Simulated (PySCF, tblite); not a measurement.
# Complex of Na+, ammonia, hydrogen sulfide and methanol

A gas-phase complex of Na+, ammonia, hydrogen sulfide and methanol; charge +1, singlet. The structure comes from a short search (6 tight-binding starts) and was relaxed by PBE0-D3(BJ)/def2-SVPD; another way of binding may lie lower. No frequency run checks that it is a minimum.

```tsv
part	name	SMILES	atoms	charge	multiplicity
1	Na+	[Na+]	1	+1	1
2	ammonia	N	2–5	0	1
3	hydrogen sulfide	S	6–8	0	1
4	methanol	CO	9–14	0	1
```

```xyz
14

Na   -0.284    0.316   -0.830
N     0.723    2.471   -0.847
H     0.886    2.798    0.104
H     1.629    2.519   -1.310
H     0.154    3.193   -1.288
S    -0.923   -0.046    1.940
H    -2.222   -0.420    1.928
H    -0.486   -1.291    2.230
C    -1.391   -2.502   -2.084
O    -0.806   -1.231   -2.361
H    -1.548   -2.561   -1.000
H    -2.363   -2.608   -2.587
H    -0.724   -3.320   -2.389
H    -0.664   -1.151   -3.309
```
Atoms count from 1 in this order.

| contact | kind (by geometry) | distance (Å) | angle (°) |
| --- | --- | --- | --- |
| Na1···O10 | ion contact | 2.238 | - |
| Na1···N2 | ion contact | 2.379 | - |
| Na1···S6 | ion contact | 2.866 | - |

Interaction energies are complex less parts, with the parts frozen as they stand in it; counterpoise-corrected, in kcal/mol (PySCF).

(1) Give the interaction energy at each level run.

(2) What holds them together? Decompose the wB97M-D3(BJ)/def2-SVPD energy: frozen parts, their antisymmetrised product, then relaxation.

The parts were also relaxed and run alone, at the levels used for the complex: shieldings by PBE0/pcSseg-1; core levels by delta-SCF with SCAN, pcX-2 on the ionised atom and pcseg-1 elsewhere, spin-free X2C.

(3) How do these values change when the complex forms?

Answers

(1) 
| level | interaction | superposition error removed |
| --- | --- | --- |
| wB97M-D3(BJ)/def2-SVPD | -62.13 | -2.55 |
| PBE0-D3(BJ)/def2-SVPD | -63.24 | -2.51 |

(2) electrostatic -64.8, Pauli repulsion +21.4, orbital relaxation -18.5, dispersion correction -2.8 kcal/mol, which sum to the value before the counterpoise correction; the Pauli term holds the exchange-correlation of the frozen density too. Of the attraction, 75 % is electrostatic, 22 % is orbital relaxation, 3 % is dispersion correction.

(3) 
```json
{"property": "shielding of Na1 (ppm)", "alone": "623.5", "in the complex": "555.9", "change": "-67.6"}
{"property": "shielding of O10 (ppm)", "alone": "332.0", "in the complex": "347.6", "change": "+15.5"}
{"property": "shielding of N2 (ppm)", "alone": "266.6", "in the complex": "260.2", "change": "-6.4"}
{"property": "Na1 1s core level (eV)", "alone": "1088.42", "in the complex": "1082.51", "change": "-5.91"}
{"property": "N2 1s core level (eV)", "alone": "405.54", "in the complex": "410.22", "change": "+4.67"}
{"property": "O10 1s core level (eV)", "alone": "539.00", "in the complex": "543.67", "change": "+4.67"}
```

Timing (inputs of 14 atoms), on one thread of Arm Neoverse V2: PBE0/pcSseg-1 NMR shielding in PySCF, 19 s. The hosts were shared with other jobs, which can slow a run.
